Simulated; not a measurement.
System: CaB6-type CaB₆. Method: revPBE (PAW).

Run with plane-wave cutoff 520 eV, 8×8×8 k mesh, Fermi–Dirac smearing 0.01 eV, scalar-relativistic PAW data made under PBE.

Properties against volume:

Shape and atoms are relaxed at each volume.

```json
[
 {"V (Å³/atom)": "9.955", "P (GPa)": "6.35", "direct gap at Γ (eV)": "3.132"},
 {"V (Å³/atom)": "10.163", "P (GPa)": "3.03", "direct gap at Γ (eV)": "3.124"},
 {"V (Å³/atom)": "10.370", "P (GPa)": "0.00", "direct gap at Γ (eV)": "3.118"},
 {"V (Å³/atom)": "10.577", "P (GPa)": "-2.75", "direct gap at Γ (eV)": "3.115"},
 {"V (Å³/atom)": "10.785", "P (GPa)": "-5.23", "direct gap at Γ (eV)": "3.119"}
]
```

The fundamental gap (0.02 eV at the equilibrium volume, with added k points) lies elsewhere than Γ–Γ.

Note: the bulk modulus comes from volumes at which shape and atoms were relaxed.

The program is a first-principles code.
